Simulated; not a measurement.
Two isomers of C3H7FS: A = `CC(C)(F)S`, B = `CSC(C)F`.

Gas-phase electronic energies from the program, PBE0-D4/def2-TZVP geometries. CCSD(T)/CBS is the MP2 limit (def2-TZVPP, def2-QZVPP) plus CCSD(T) − MP2 in def2-TZVPP, frozen cores. Functionals use def2-TZVPP. B3LYP here is the variant with VWN-RPA as its local correlation; programs differ in this. Each species was taken in one conformer, which may not be the lowest.

**Question.** Which is lower in electronic energy at CCSD(T)/CBS, and by how much? (An estimate is asked.)

**Answer.** The program gave: A, by 13.8 kJ/mol.

**Question.** Give E(B) − E(A) in kJ/mol with MP2/def2-TZVPP, CCSD/def2-TZVPP, PBE0-D4, B2PLYP, B3LYP-D4, PBE-D4, ωB97M-V. (An estimate is asked.)

**Answer.** Computed: MP2/def2-TZVPP 14.2, CCSD/def2-TZVPP 15.6, PBE0-D4 8.7, B2PLYP 10.0, B3LYP-D4 8.8, PBE-D4 6.4, ωB97M-V 12.3. None reverses the order clearly.

Largest T1 diagnostic: 0.011.

Wall times of runs on species here (12 atoms): PBE-D4/def2-TZVPP single point (2 runs), 2.2 to 3 s each; CCSD(T)/def2-TZVPP single point (2 runs), 2.6 to 3.2 min each. They ran on 4 threads of Arm Neoverse V2. The hosts were shared, and the program was a development build.
